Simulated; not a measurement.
Rock-salt YN, treated with PBE (PAW).

Numerical settings: plane-wave cutoff 520 eV, 24×24×24 k mesh, scalar-relativistic PAW data made under PBE.

Computed at the level's own relaxed cell.

Q: Estimate the Poisson ratio, elastic constant C44, Young modulus, Voigt–Reuss–Hill bulk modulus, elastic constant C11 and elastic constant C12 that the calculation returns.

A: 
* **Poisson ratio**: 0.197
* **elastic constant C44**: 124 GPa
* **Young modulus**: 289 GPa
* **Voigt–Reuss–Hill bulk modulus**: 159 GPa
* **elastic constant C11**: 313 GPa
* **elastic constant C12**: 82.0 GPa

Elastic constants are with the ions relaxed.

Computing time: around 6 core-minutes (rough).
